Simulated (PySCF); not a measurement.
Compound: C5H4S.
Structure used (PBE0-D3(BJ)/def2-SVP), in Å, numbered top down from 1:
```
atom  x, y, z in Å
C1     2.4115    0.0974    0.4872
C2     1.3376   -0.1202   -0.0274
C3     0.0323   -0.3878   -0.6234
C4    -1.0941   -0.3183    0.3839
C5    -2.0732    0.5552    0.3304
S6    -3.2358    1.5929    0.2551
H7     3.3664    0.2937    0.9380
H8     0.0472   -1.3901   -1.0865
H9    -0.1528    0.3257   -1.4417
H10   -1.0828   -1.0186    1.2269
```

Level of theory: PBE0-D3(BJ)/def2-SVP geometry optimisation, gas phase (PySCF).

Masses are those of the commonest isotopes; rigid-rotor values at the optimised geometry. The values belong to one conformer with, in the numbering `[CH:1]#[C:2][CH2:3][CH:4]=[C:5]=[S:6]`, C2–C3–C4–C5 117°.

**Question.** What are A, B and C (MHz)?

**Answer.** Ia = 43.12, Ib = 466.96, Ic = 484.44 u·Å²; 505379 MHz·u·Å²/I gives A = 11720, B = 1082, C = 1043 MHz.

**Question.** What kind of rotor is it?

**Answer.** A near-prolate asymmetric top. Ray's parameter κ = (2B − A − C)/(A − C) = -0.993; −1 is the prolate and +1 the oblate limit.

**Question.** Is it planar, by Δ = Ic − Ia − Ib?

**Answer.** Not planar: Δ = Ic − Ia − Ib = -25.65 u·Å². For a rigid frame Δ = −2 Σ m c², so Σ m c² = 12.82 u·Å² lies off the ab plane: 5.09 from hydrogen and 7.74 from heavier atoms. The atom farthest from that plane is 1.60 Å away.

**Question.** List the rotational levels J(Ka,Kc) to J = 4 (cm⁻¹).

**Answer.** Above 0(0,0):
J = 1: 1(0,1) 0.0709, 1(1,1) 0.4257, 1(1,0) 0.4270
J = 2: 2(0,2) 0.2127, 2(1,2) 0.5662, 2(1,1) 0.5701, 2(2,1) 1.6347, 2(2,0) 1.6347
J = 3: 3(0,3) 0.4254, 3(1,3) 0.7770, 3(1,2) 0.7848, 3(2,2) 1.8474, 3(2,1) 1.8474, 3(3,1) 3.6249, 3(3,0) 3.6249
J = 4: 4(0,4) 0.7089, 4(1,4) 1.0580, 4(1,3) 1.0710, 4(2,3) 2.1310, 4(2,2) 2.1310, 4(3,2) 3.9085, 4(3,1) 3.9085, 4(4,1) 6.3970, 4(4,0) 6.3970
The levels of one J sum to (2J + 1)J(J + 1)(A + B + C)/3.

**Question.** Predict some low-J microwave lines.

**Answer.** The dipole components are |μa| = 0.77 D, |μb| = 0.65 D, |μc| = 0.08 D. Intensities carry the squares of the components, which stand as 1.00 : 0.72 : 0.01 (a : b : c). Some of the stronger lines:

```
type  branch         J(Ka,Kc)    MHz  lower level (cm⁻¹)
   a       R  1(0,1) ← 0(0,0)   2125               0.000
   a       R  2(1,2) ← 1(1,1)   4212               0.426
   a       R  2(0,2) ← 1(0,1)   4251               0.071
   a       R  2(1,1) ← 1(1,0)   4290               0.427
   b       Q  1(1,0) ← 1(0,1)  10677               0.071
   b       Q  2(1,1) ← 2(0,2)  10716               0.213
   b       R  1(1,1) ← 0(0,0)  12764               0.000
   b       R  2(1,2) ← 1(0,1)  14850               0.071
   b       Q  2(2,0) ← 2(1,1)  31914               0.570
   b       Q  2(2,1) ← 2(1,2)  32031               0.566
   b       R  2(2,1) ← 1(1,0)  36204               0.427
   b       R  2(2,0) ← 1(1,1)  36243               0.426
```

**Question.** Estimate the classical rotational partition function at 10 K, 25 K and 50 K.

**Answer.** Point group C1, symmetry number σ = 1; q = (√π/σ)·√((kT/h)³/(ABC)), k/h = 20836.6 MHz/K: 1470 at 10 K, 5790 at 25 K, 16400 at 50 K.

No frequency check. These are rigid-rotor constants of the computed structure; measured ground-state constants (B0) also hold zero-point vibration.

Hardware: one thread of an Arm Neoverse V2 (shared host). Cost: 12 s of wall time, 0.52 GiB resident at most. This is the geometry optimisation.
